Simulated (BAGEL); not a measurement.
# HF/STO-3G (density fitting with cc-pvqz-jkfit) run of C3H9N (isopropylamine)

What is the vertical singlet–triplet gap of C3H9N (isopropylamine) at HF/STO-3G (density fitting with cc-pvqz-jkfit)? 

Program for the calculation: BAGEL 1.2.2.

1 further run of the same task is left out (set aside as unsound or not needed). Runs told in other sessions of the task aren't counted.

**1. Starting point**

The species is C3H9N (13 atoms), meant as a singlet with charge 0. SMILES: `CC(C)N`. The shape is that of a PBE0-D4/def2-TZVP optimisation. This is one conformer, not always the lowest.

Bond lengths: C1–C2 1.517 Å, C2–C3 1.517 Å, C2–N4 1.458 Å, C1–H5 1.094 Å, C1–H6 1.093 Å, C1–H7 1.092 Å, C2–H8 1.104 Å, C3–H9 1.092 Å, C3–H10 1.094 Å, C3–H11 1.093 Å, N4–H12 1.013 Å, N4–H13 1.013 Å. Some angles: C1–C2–C3 111.4°, C1–C2–N4 108.8°, C3–C2–N4 108.8°, C1–C2–H8 107.8°, C3–C2–H8 107.8°, N4–C2–H8 112.1°, C2–C1–H5 111.2°, C2–C1–H6 110.1°, C2–C1–H7 111.0°, C2–C3–H9 111.0°.

**2. The energy at HF/STO-3G (density fitting with cc-pvqz-jkfit)**

Contents of job.json:

```json
{ "bagel": [

{
  "title": "molecule",
  "basis": "sto-3g",
  "df_basis": "cc-pvqz-jkfit",
  "angstrom": true,
  "geometry": [
    { "atom": "C", "xyz": [      -0.808970,       0.917400,      -0.657490 ] },
    { "atom": "C", "xyz": [      -0.090520,      -0.317160,      -0.145730 ] },
    { "atom": "C", "xyz": [       1.385750,      -0.046450,       0.076830 ] },
    { "atom": "N", "xyz": [      -0.691450,      -0.720900,       1.120380 ] },
    { "atom": "H", "xyz": [      -1.872140,       0.717090,      -0.818870 ] },
    { "atom": "H", "xyz": [      -0.724830,       1.729180,       0.069540 ] },
    { "atom": "H", "xyz": [      -0.384680,       1.251250,      -1.607130 ] },
    { "atom": "H", "xyz": [      -0.177520,      -1.102390,      -0.916380 ] },
    { "atom": "H", "xyz": [       1.871400,       0.260680,      -0.852210 ] },
    { "atom": "H", "xyz": [       1.900180,      -0.939620,       0.443030 ] },
    { "atom": "H", "xyz": [       1.514500,       0.745560,       0.818970 ] },
    { "atom": "H", "xyz": [      -1.673900,      -0.934120,       0.995960 ] },
    { "atom": "H", "xyz": [      -0.247830,      -1.560520,       1.473090 ] }
  ]
},

{ "title": "hf" },

{ "title": "print", "file": "orbitals.molden", "orbitals": true }

]}
```

The run is started by

```console
$ BAGEL_NUM_THREADS=1 BAGEL job.json > job.out
```

The log of the run:

```text
* using 1 threads per process

  ===============================================================
  ===============================================================

  *** Geometry ***

  { "atom" : "C", "xyz" : [     -1.528732,      1.733635,     -1.242476 ] },
  { "atom" : "C", "xyz" : [     -0.171058,     -0.599346,     -0.275390 ] },
  { "atom" : "C", "xyz" : [      2.618688,     -0.087778,      0.145188 ] },
  { "atom" : "N", "xyz" : [     -1.306651,     -1.362304,      2.117211 ] },
  { "atom" : "H", "xyz" : [     -3.537832,      1.355104,     -1.547440 ] },
  { "atom" : "H", "xyz" : [     -1.369730,      3.267677,      0.131412 ] },
  { "atom" : "H", "xyz" : [     -0.726940,      2.364520,     -3.037036 ] },
  { "atom" : "H", "xyz" : [     -0.335464,     -2.083215,     -1.731707 ] },
  { "atom" : "H", "xyz" : [      3.536433,      0.492614,     -1.610444 ] },
  { "atom" : "H", "xyz" : [      3.590820,     -1.775624,      0.837205 ] },
  { "atom" : "H", "xyz" : [      2.861990,      1.408904,      1.547629 ] },
  { "atom" : "H", "xyz" : [     -3.163213,     -1.765231,      1.882092 ] },
  { "atom" : "H", "xyz" : [     -0.468331,     -2.948955,      2.783737 ] },

  Number of auxiliary basis functions:      883

  Since a DF basis is specified, we compute 2- and 3-index integrals:
    o Being stored without compression. Storage requirement is 0.006 GB

  Number of basis functions:       29
  Number of electrons      :       34

    * METHOD: MOLECULE                             0.82

  *** RHF ***

  === Nuclear Repulsion ===
   136.1578104255

      * DIIS with orbital gradients will be used.

  === RHF iteration (sto-3g) ===
      0       -171.15784096          0.01048054           0.04
      1       -171.19175457          0.00252451           0.04
      2       -171.19384989          0.00063369           0.04
      3       -171.19404023          0.00006810           0.04
      4       -171.19404400          0.00002055           0.04
      5       -171.19404437          0.00000260           0.04
      6       -171.19404437          0.00000048           0.04
      7       -171.19404437          0.00000006           0.04
      8       -171.19404437          0.00000002           0.04
      9       -171.19404437          0.00000000           0.04
    * SCF iteration converged.

    * Permanent dipole moment:
           (    0.059079,     0.398912,     0.347154) a.u.

    * METHOD: HF                                   0.48

    * METHOD: PRINT                                0.00

  ===============================================================
```

Run time: 1.4 s. Hardware: 1 thread of Arm Neoverse V1, shared host; peak memory 0.083 GiB.

**3. The triplet, same level**

Changes to job.json since step 2:

```diff
@@ -24,3 +24,3 @@
 
-{ "title": "hf" },
+{ "title": "uhf", "nopen": 2 },
```

The run is started by

```console
$ BAGEL_NUM_THREADS=1 BAGEL job.json > job.out
```

The log of the run:

```text
* using 1 threads per process

  ===============================================================
  ===============================================================

  *** Geometry ***

  { "atom" : "C", "xyz" : [     -1.528732,      1.733635,     -1.242476 ] },
  { "atom" : "C", "xyz" : [     -0.171058,     -0.599346,     -0.275390 ] },
  { "atom" : "C", "xyz" : [      2.618688,     -0.087778,      0.145188 ] },
  { "atom" : "N", "xyz" : [     -1.306651,     -1.362304,      2.117211 ] },
  { "atom" : "H", "xyz" : [     -3.537832,      1.355104,     -1.547440 ] },
  { "atom" : "H", "xyz" : [     -1.369730,      3.267677,      0.131412 ] },
  { "atom" : "H", "xyz" : [     -0.726940,      2.364520,     -3.037036 ] },
  { "atom" : "H", "xyz" : [     -0.335464,     -2.083215,     -1.731707 ] },
  { "atom" : "H", "xyz" : [      3.536433,      0.492614,     -1.610444 ] },
  { "atom" : "H", "xyz" : [      3.590820,     -1.775624,      0.837205 ] },
  { "atom" : "H", "xyz" : [      2.861990,      1.408904,      1.547629 ] },
  { "atom" : "H", "xyz" : [     -3.163213,     -1.765231,      1.882092 ] },
  { "atom" : "H", "xyz" : [     -0.468331,     -2.948955,      2.783737 ] },

  Number of auxiliary basis functions:      883

  Since a DF basis is specified, we compute 2- and 3-index integrals:
    o Being stored without compression. Storage requirement is 0.006 GB

  Number of basis functions:       29
  Number of electrons      :       34

    * METHOD: MOLECULE                             0.83

  *** Open-shell HF ***

  === Nuclear Repulsion ===
   136.1578104255

      * DIIS with orbital gradients will be used.

  === UHF iteration (sto-3g) ===
      0       -170.65042030          0.01661130           0.08
      1       -170.71598709          0.00832397           0.08
      2       -170.73358363          0.00385421           0.08
      3       -170.74092383          0.00206765           0.08
      4       -170.74399720          0.00075410           0.08
      5       -170.74516867          0.00071232           0.08
      6       -170.74652717          0.00061273           0.08
      7       -170.74685842          0.00063557           0.08
      8       -170.74849573          0.00049258           0.08
      9       -170.75064284          0.00041408           0.08
     10       -170.74956699          0.00069783           0.08
     11       -170.75097833          0.00109069           0.08
     12       -170.75111518          0.00057657           0.08
     13       -170.75114980          0.00007687           0.08
     14       -170.75116333          0.00004482           0.08
     15       -170.75116439          0.00005162           0.08
     16       -170.75116526          0.00000854           0.08
     17       -170.75116544          0.00000371           0.08
     18       -170.75116548          0.00000176           0.08
     19       -170.75116548          0.00000062           0.08
     20       -170.75116548          0.00000028           0.08
     21       -170.75116548          0.00000013           0.08
     22       -170.75116548          0.00000006           0.08
     23       -170.75116548          0.00000003           0.08
     24       -170.75116548          0.00000001           0.08
     25       -170.75116548          0.00000001           0.08
    * SCF iteration converged.

    * S^2 (UHF) is 2.0128

    * Permanent dipole moment:
           (    0.639673,     0.771884,    -0.898524) a.u.

    * METHOD: UHF                                  2.12

    * METHOD: PRINT                                0.00

  ===============================================================
```

It took 3.3 s on 1 thread of Arm Neoverse V1, shared host; peak memory 0.083 GiB.

**4. Results**

At HF/STO-3G (density fitting with cc-pvqz-jkfit):

```
                                        quantity          value
                           singlet: total energy  -171.19404 Eh
                          singlet: dipole moment         1.35 D
                            singlet: HOMO energy       -8.56 eV
                            singlet: LUMO energy       15.92 eV
                          singlet: HOMO–LUMO gap       24.48 eV
                           triplet: total energy  -170.75117 Eh
                          triplet: dipole moment         3.42 D
                                   triplet: ⟨S²⟩          2.013
vertical energy of the triplet above the singlet      12.051 eV
```

**Reading.** At this shape the triplet lies 12.05 eV (278 kcal/mol) above the singlet. In a minimal basis such a difference can be off by several eV, whatever the method.
